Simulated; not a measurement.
# CsCaH3: from a trial structure to a relaxed crystal

Theory: DFT PBE, scalar-relativistic, plane waves, PAW. Cutoff 420 eV, Γ-centred k mesh, Gaussian smearing, no spin polarisation in the final step.

The start puts CsCaH3 on the sites of a reported CeBPt3 cell (P4mm, No. 99), with Ca in place of Ce, Cs in place of B, H in place of Pt, at a guessed volume.

```
CELL_PARAMETERS angstrom
4.25887 0.00000 0.00000
0.00000 4.25887 0.00000
0.00000 0.00000 5.39810
ATOMIC_POSITIONS crystal
Cs 0.50000 0.50000 0.68000
Ca 0.00000 0.00000 0.00000
H 0.50000 0.50000 0.12010
H 0.00000 0.50000 0.52090
H 0.50000 0.00000 0.52090
```

Cell and atoms relax at zero pressure; the relaxation can't lower the symmetry of the start. After a coarse first stage the cell is made exact in the group found at 0.06 Å.

Energies over the elements count from the elements' standard structures at the same level (H₂ as a molecule), with no empirical corrections.

(1) Which crystal results?

(2) What are its volume, energy, density and gap?

Results:

(1) It keeps P4mm (No. 99), but not the shape of the type it started on. Conventional cell: a = 3.847 Å, c = 7.446 Å. Cs is coordinated by 4 H at 2.75 Å and 1 H at 3.12 Å; around Ca lie 4 H at 2.24 Å; H on Wyckoff site b (1 atom of the primitive cell) is coordinated by 4 Ca at 2.97 Å, 4 H at 3.04 Å and 1 Cs at 3.12 Å; H on Wyckoff site c (2 atoms of the primitive cell) has 2 Ca at 2.24 Å.

```
Cs Ca H
1.0
     3.84715    0.00000    0.00000
     0.00000    3.84715    0.00000
     0.00000    0.00000    7.44563
Cs Ca H
1 1 3
Direct
  0.50000 0.50000 0.67418
  0.00000 0.00000 0.25496
  0.50000 0.50000 0.09323
  0.00000 0.50000 0.40977
  0.50000 0.00000 0.40977
```

(2) The volume per atom is 22.04 Å³. The density is 2.65 g/cm³. The energy over the elements is -0.157 eV/atom and the gap on the 8×8×4 mesh is 1.65 eV.

The final run used a 8×8×4 mesh on its 5-atom cell and 0.02 eV smearing. A later test with randomly moved atoms lowered the energy by 237 meV/atom on a coarse mesh, so it isn't stable against such moves and is likely a saddle point held by symmetry.

Cost: 6 runs of about 17 core-minutes in all, on Intel Xeon Processor @ 2.50GHz (Skylake/Cascade Lake) (shared hosts).